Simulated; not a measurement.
An input meant for the cluster Si3H2⁻ (charge -1, doublet; atoms displaced at random, 0.15 Å in each coordinate).

```yaml
crystal:
  periodic: [false, false, false]
  atoms:
    - {symbol: Si, position_ang: [1.058309, 0.421744, -0.377176]}
    - {symbol: Si, position_ang: [-0.997033, 1.450768, -0.095131]}
    - {symbol: Si, position_ang: [-0.862086, -0.851497, -0.579880]}
    - {symbol: H, position_ang: [-1.306096, -1.857129, 0.690571]}
    - {symbol: H, position_ang: [2.153930, 0.614489, 0.525214]}
basis:
  gaussian: {orbitals: STO-3G, final_grid: {core_spheres: 1, valence_spheres: 1, degree: 1}}
total_charge: -1
magnetization: {spin_polarized: true, initial_magnetization: 1}
hamiltonian: {xc: {name: r2SCAN}}
scf: {omitted_lower_state_checks: [starts]}
output: {forces: true}
```

```sh
$ dft run in.yaml --threads 4 --pin off --events-out ev --progress --plain --max-ram 3916MiB
```

Output, abridged:

```
Functional definition: r2SCAN
314 factors; integrals over basis functions are off by at most 1.6e-5 eV
mean field evaluation 1: about -23379.5089 eV, gradient 9.3e0 eV
mean field evaluation 2: about -23379.3320 eV, gradient 9.9e0 eV
mean field evaluation 4: about -23380.4064 eV, gradient 1.6e0 eV
mean field evaluation 8: about -23327.2998 eV, gradient 1.4e1 eV
mean field evaluation 16: about -23330.2838 eV, gradient 1.5e-1 eV
mean field evaluation 32: about -23330.2856 eV, gradient 2.6e-5 eV
mean field -23330.28557494 eV, -857.3721810435 hartree, gradient 1.4e-5 eV, S^2 0.802853; 0 other end points of the search recorded, 0 dependent functions left out
reference -23330.28557496 eV, -857.3721810441 hartree; 23, 22 occupied and 6, 7 virtual orbitals, 314 factors
Total energy: -23330.28557496 eV, -857.3721810441 hartree
Atom 0 at     1.058309     0.421744    -0.377176 Å, force    -7.130479    -3.925126     1.517556 eV/Å
Atom 1 at    -0.997033     1.450768    -0.095131 Å, force     1.807668    -1.891030     0.676476 eV/Å
Atom 2 at    -0.862086    -0.851497    -0.579880 Å, force     3.447593     1.364123    -0.657207 eV/Å
Atom 3 at    -1.306096    -1.857129     0.690571 Å, force     2.124865     3.920403    -1.059706 eV/Å
Atom 4 at     2.153930     0.614489     0.525214 Å, force    -0.249648     0.531630    -0.477119 eV/Å
Dipole moment:     0.470774     0.247312     0.295617 e Å
Checks for a lower state left out: starts
```

What is wrong with this run?

The integration grid is far too coarse. The calculation finished and met its thresholds. The result belongs to that input, not to the species as meant. The highest occupied level of an anion often lies above zero with these methods, and sets without diffuse functions describe the outer electron poorly.

Run time: the calculation behind this (5 atoms in its input) took 0.65 s (wall time) on 4 threads of Arm Neoverse V1. The host was shared, so the time is rough. The program was a development build.
